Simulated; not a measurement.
Input (RPA@PBE/cc-pVTZ):

Input:
```yaml
crystal:
  periodic: [false, false, false]
  atoms:
    - {symbol: C, position_ang: [-0.08701136, -1.63727742, 0.02176407]}
    - {symbol: C, position_ang: [0.65262971, -0.51621581, 0.00122514]}
    - {symbol: C, position_ang: [0.01484235, 0.73074242, -0.00951478]}
    - {symbol: H, position_ang: [-1.18730815, -1.67235484, 0.03133492]}
    - {symbol: H, position_ang: [0.38144000, -2.62489794, 0.03057446]}
    - {symbol: N, position_ang: [-0.38241372, 1.83339395, -0.02039371]}
basis:
  gaussian:
    orbitals: cc-pVTZ
hamiltonian:
  xc: pbe
total_charge: -1
magnetization: {spin_polarized: false}
correlation: {method: rpa, electrons: outside_noble_gas}
```

Output:

```
Functional definition: PBE
integrals: 0.14 GiB planned
862 factors; integrals over basis functions are off by at most 1.4e-3 eV
mean field: 0.63 GiB planned
mean field evaluation 1: about -4623.3364 eV, gradient 4.3e1 eV
mean field evaluation 2: about -4623.3324 eV, gradient 4.3e1 eV
mean field evaluation 4: about -4627.1476 eV, gradient 1.7e1 eV
mean field evaluation 8: about -4627.7848 eV, gradient 3.7e-1 eV
mean field evaluation 16: about -4627.7848 eV, gradient 9.5e-5 eV
mean field -4627.78484904 eV, -170.0679563771 hartree, gradient 2.0e-6 eV, S^2 0.000000; 0 other end points of the search recorded, 0 dependent functions left out
4 core orbitals not correlated
reference -4603.14249510 eV, -169.1623665730 hartree; 10, 10 occupied and 134, 134 virtual orbitals, 862 factors
Total energy: -4631.62081569 eV, -170.2089255512 hartree
```
